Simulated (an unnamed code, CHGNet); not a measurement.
Elastic constant C11 (GPa) of 25 elemental solids other than molecular ones, computed with the machine-learned potential CHGNet-r²SCAN (trained on r²SCAN data) and with PBE (PAW; the unnamed code). The set holds measured phases with no doubt noted on the run or the magnetic state but for the caveats below. 6 more of the class have both values but aren't in it, for one of these reasons: built or high-temperature cells, doubts on the run or the magnetic state, unlike cells, values of zero, layered or molecular crystals. Solids without a value at one level (not run, failed, or a magnetic order lost), or held back for tests, aren't counted.

All rows, in order of the shift (worked out from unrounded values):

| solid | CHGNet-r²SCAN | PBE | shift (%) |
|---|---|---|---|
| bcc K | 8.50 | 3.97 | -53 |
| fcc Sr | 21.0 | 14.7 | -30 |
| bcc Na | 10.4 | 8.83 | -15.0 |
| fcc Ag | 129 | 111 | -13.8 |
| hcp Cd | 84.9 | 83.9 | -1.2 |
| fcc Cu | 178 | 178 | -0.3 |
| hcp Tl | 28.0 | 29.2 | +4.5 |
| fcc Ni | 268 | 283 | +5.7 |
| hcp Ti | 156 | 176 | +12.8 |
| hcp Co | 291 | 352 | +21 |
| white tin (β-Sn) | 46.1 | 56.6 | +23 |
| fcc Ca | 18.1 | 22.4 | +24 |
| α-phase Ga | 60.0 | 75.5 | +26 |
| fcc Al | 82.9 | 105 | +26 |
| fcc Ir | 457 | 584 | +28 |
| hcp Os | 566 | 731 | +29 |
| fcc Pb | 33.5 | 47.1 | +40 |
| hcp Zr | 98.3 | 143 | +46 |
| hcp Mg | 41.7 | 64.3 | +54 |
| diamond | 670 | 1051 | +57 |
| diamond-structure Si | 95.3 | 153 | +60 |
| hcp Sc | 57.7 | 101 | +75 |
| bcc Li | 8.44 | 15.5 | +84 |
| hcp Be | 129 | 321 | +150 |
| hcp Y | 24.9 | 77.0 | +210 |

The shift from CHGNet-r²SCAN to PBE has a median of +26 %, and eight in ten lie between -14.5 % and +80 %; PBE is the larger in 19 of 25. Each level is at its own cell, so the shift holds the change of volume too.

The unnamed code's runs of these crystals have no spin polarisation, but for hcp Co, fcc Ni.

Density-functional runs with spin start from parallel moments for hcp Co, parallel moments for fcc Ni.

Spin–orbit coupling is left out, also for the solids with elements from indium on (hcp Os, white tin (β-Sn), hcp Tl, fcc Ir, fcc Pb); its size isn't shown.

Each level is taken at its own relaxed cell. The unnamed code's density-functional and Hartree–Fock values are scalar-relativistic unless marked +SOC, with PAW data made under PBE.
